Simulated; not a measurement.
Reaction (substitution at a C–N bond): `NC(O)O` + HCl → `OC(O)Cl` + NH₃

Gas-phase electronic energies from the program, PBE0-D4/def2-TZVP geometries. CCSD(T)/CBS is the MP2 limit (def2-TZVPP, def2-QZVPP) plus CCSD(T) − MP2 in def2-TZVPP, frozen cores. This one scheme is used for every species. DFT in def2-TZVPP. B3LYP here is the variant with VWN-RPA as its local correlation; programs differ in this. HSE06 is defined as in plane-wave codes. Each species was taken in one conformer, which may not be the lowest.

Problem. Is it downhill or uphill in electronic energy at CCSD(T)/CBS, and by how much? (Best estimate.)

Solution. Computed: Uphill: ΔE = +19.0 kJ/mol.

Problem. What do these levels give: B97M-V, B3LYP-D4, HSE06-D4, ωB97M-V, r2SCAN, PBE0, B3LYP, HSE06, HF/def2-SVP, CCSD(T)/def2-SVP, MP2/def2-TZVPP, SCS-MP2/def2-TZVPP? (An estimate is asked.)

Solution. The program gave: B97M-V 16.9, B3LYP-D4 15.8, HSE06-D4 17.0, ωB97M-V 18.4, r2SCAN 14.6, PBE0 17.4, B3LYP 16.2, HSE06 17.2, HF/def2-SVP 41.7, CCSD(T)/def2-SVP 36.5, MP2/def2-TZVPP 19.9, SCS-MP2/def2-TZVPP 20.9 kJ/mol.

Largest T1 diagnostic among the species: 0.011.

At CCSD(T), def2-SVP lies +17.6 kJ/mol from the extrapolated value and def2-TZVPP +3.9 kJ/mol. From PBE to PBE0 (25 % exact exchange), in def2-TZVPP and without D4, ΔE moves by +5.4 kJ/mol. In def2-TZVPP, CCSD(T) changes the Hartree–Fock value by −3.9 kJ/mol (the triples alone add −2.5 kJ/mol) and MP2 changes it by −6.7 kJ/mol.

Wall-clock times of runs on species here (2 to 9 atoms): CCSD(T)/def2-SVP single point (4 runs), 0.1 to 2.6 s each; B97M-V/def2-TZVPP single point (4 runs), 0.7 to 7 s each; PBE0-D4/def2-TZVP relaxation (4 runs), 0.65 to 20 s each; PBE0-D4/def2-TZVP vibrational analysis (4 runs), 1.5 to 80 s each. They ran on 2 threads of AMD EPYC 7R13 or Arm Neoverse V2 (where recorded). Some hosts were shared, and the program was a development build.
